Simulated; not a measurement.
Input file:

```yaml
crystal:
  periodic: [false, false, false]
  atoms:
    - {symbol: B, position_ang: [0.000000, -1.358854, -0.090412]}
    - {symbol: Si, position_ang: [0.000000, 0.218790, 1.056852]}
    - {symbol: Si, position_ang: [0.000000, 0.293674, -1.113422]}
    - {symbol: H, position_ang: [0.000000, 0.295418, 2.546020]}
basis:
  gaussian: {orbitals: cc-pVDZ}
magnetization: {spin_polarized: true, initial_magnetization: 4}
correlation: {method: ccsdt_q, electrons: outside_noble_gas}
```

```sh
$ dft run in.yaml --threads 1 --pin off --events-out ev --progress --plain --max-ram 2393MiB
```

Q: Roughly how long does this take on 1 thread of Arm Neoverse V1, shared host, and how much host memory?

A: 65 s wall and 0.54 GiB.

```
1050 factors; integrals over basis functions are off by at most 2.1e-7 eV
mean field evaluation 1: about -16403.8287 eV, gradient 8.1e0 eV
mean field evaluation 2: about -16403.8930 eV, gradient 8.2e0 eV
mean field evaluation 4: about -16405.1225 eV, gradient 1.8e0 eV
mean field evaluation 8: about -16405.2527 eV, gradient 2.6e-1 eV
mean field evaluation 16: about -16405.2633 eV, gradient 2.9e-6 eV
mean field evaluation 32: about -16405.2632 eV, gradient 1.9e-2 eV
mean field evaluation 64: about -16405.2630 eV, gradient 6.2e-2 eV
mean field evaluation 96: about -16405.2494 eV, gradient 5.3e-1 eV
mean field evaluation 128: about -16404.6961 eV, gradient 7.4e-1 eV
mean field evaluation 160: about -16403.7710 eV, gradient 1.1e-2 eV
...
mean field -16405.26325269 eV, -602.8823046494 hartree, gradient 3.0e-6 eV, S^2 6.068172; 14 other end points of the search recorded, 0 dependent functions left out
determinant -16405.26325269 eV, -602.8823046494 hartree, with singles and doubles -16411.77757907 eV, -603.1217017283 hartree
determinant -16404.58465913 eV, -602.8573667961 hartree, with singles and doubles -16411.04716386 eV, -603.0948594645 hartree
determinant -16403.87817008 eV, -602.8314038025 hartree, with singles and doubles -16410.54277780 eV, -603.0763236188 hartree
determinant -16403.77105782 eV, -602.8274674997 hartree, with singles and doubles -16410.46089630 eV, -603.0733145291 hartree
determinant -16403.32552838 eV, -602.8110945945 hartree, with singles and doubles -16409.76165022 eV, -603.0476177098 hartree
determinant -16403.20071276 eV, -602.8065077052 hartree, with singles and doubles -16409.77350017 eV, -603.0480531873 hartree
determinant -16403.19612680 eV, -602.8063391744 hartree, with singles and doubles -16409.91595659 eV, -603.0532883641 hartree
determinant -16403.01783574 eV, -602.7997870985 hartree, with singles and doubles -16409.38817728 eV, -603.0338928324 hartree
11 core orbitals not correlated: weight in the atoms' cores, before any rotation towards them, 1.000 or more for the frozen orbitals, at most 0.000 for the correlated occupied ones
reference -16405.26325269 eV, -602.8823046494 hartree; 8, 4 occupied and 36, 40 virtual orbitals, 1050 factors
second order -5.37117670 eV of doubles, -0.00000000 eV of singles
...
cycle  16  -6.94251958 eV  change   -2.3e-5 eV  update   1.7e-4
cycle  17  -6.94252233 eV  change   -2.8e-6 eV  update   1.1e-4
cycle  18  -6.94249985 eV  change    2.2e-5 eV  update   6.6e-5
cycle  19  -6.94247610 eV  change    2.4e-5 eV  update   3.8e-5
cycle  20  -6.94245655 eV  change    2.0e-5 eV  update   2.1e-5
cycle  21  -6.94244280 eV  change    1.4e-5 eV  update   1.2e-5
cycle  22  -6.94244459 eV  change   -1.8e-6 eV  update   6.5e-6
cycle  23  -6.94244709 eV  change   -2.5e-6 eV  update   3.4e-6
cycle  24  -6.94244843 eV  change   -1.3e-6 eV  update   2.1e-6
cycle  25  -6.94244836 eV  change    7.3e-8 eV  update   1.3e-6
perturbative correction -0.03449824 eV, -0.0012677870 hartree
Total energy: -16412.24019929 eV, -603.1387027078 hartree
```

The T1 diagnostic is 0.049.
